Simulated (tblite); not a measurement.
Compound: C₄H₈N (doublet state).
Structure used (GFN2-xTB), in Å, numbered top down from 1:
```xyz
13
C4H8N angstrom
C     -1.2955    0.4942    0.8681
C     -0.6488   -0.6319    0.0706
C      0.8676   -0.6460    0.2358
C      1.4974    0.6196   -0.3208
N      2.2988    1.3504    0.2319
H     -2.3743    0.4865    0.7315
H     -1.0805    0.3815    1.9284
H     -0.9123    1.4604    0.5465
H     -0.9035   -0.5270   -0.9873
H     -1.0426   -1.5920    0.4137
H      1.1408   -0.7358    1.2878
H      1.3011   -1.4847   -0.3151
H      1.1474    0.8254   -1.3447
```

The geometry is computed with GFN2-xTB (gas phase). This method treats the open shell by occupation alone, without spin polarisation.

Take the most abundant isotopes and a rigid rotor. The values belong to one conformer with, in the numbering `[CH3:1][CH2:2][CH2:3][CH:4]=[N:5]`, C1–C2–C3–C4 -64°, C2–C3–C4–N5 130°.

(1) Give the principal moments of inertia and the rotational constants in MHz.

(2) What kind of rotor is it?

(3) What does the inertial defect say?

(4) Give the other two planar moments, Paa and Pbb, and the rms extents of the mass along the axes.

(5) Where do the levels up to J = 2 lie, in cm⁻¹?

Results:

(1) Ia = 50.02, Ib = 159.09, Ic = 186.51 u·Å²; 505379 MHz·u·Å²/I gives A = 10104, B = 3177, C = 2710 MHz.

(2) An asymmetric top. Ray's parameter κ = (2B − A − C)/(A − C) = -0.874; −1 is the prolate and +1 the oblate limit.

(3) Not planar: Δ = Ic − Ia − Ib = -22.60 u·Å². For a rigid frame Δ = −2 Σ m c², so Σ m c² = 11.30 u·Å² lies off the ab plane: 7.47 from hydrogen and 3.83 from heavier atoms. The atom farthest from that plane is 1.46 Å away.

(4) Paa = Σ m a² = (Ib + Ic − Ia)/2 = 147.79 and Pbb = Σ m b² = (Ia + Ic − Ib)/2 = 38.72 u·Å². With the mass M = 70.07 u, the rms extents √(P/M) along a, b and c are 1.45, 0.74, 0.40 Å.

(5) Above 0(0,0):
J = 1: 1(0,1) 0.1963, 1(1,1) 0.4274, 1(1,0) 0.4430
J = 2: 2(0,2) 0.5883, 2(1,2) 0.8045, 2(1,1) 0.8513, 2(2,1) 1.5445, 2(2,0) 1.5452
The levels of one J sum to (2J + 1)J(J + 1)(A + B + C)/3.

For this open shell read J as N, the rotation without spin; fine and hyperfine splittings come on top. Its GFN2-xTB frequencies are all real (lowest 71 cm⁻¹). Zero-point vibration and centrifugal distortion are left out.

The run took 0.37 s wall on an Arm Neoverse N1 with one thread, shared host with 64 logical CPUs at a one-minute load of 58. That covers the optimisation of the geometry.
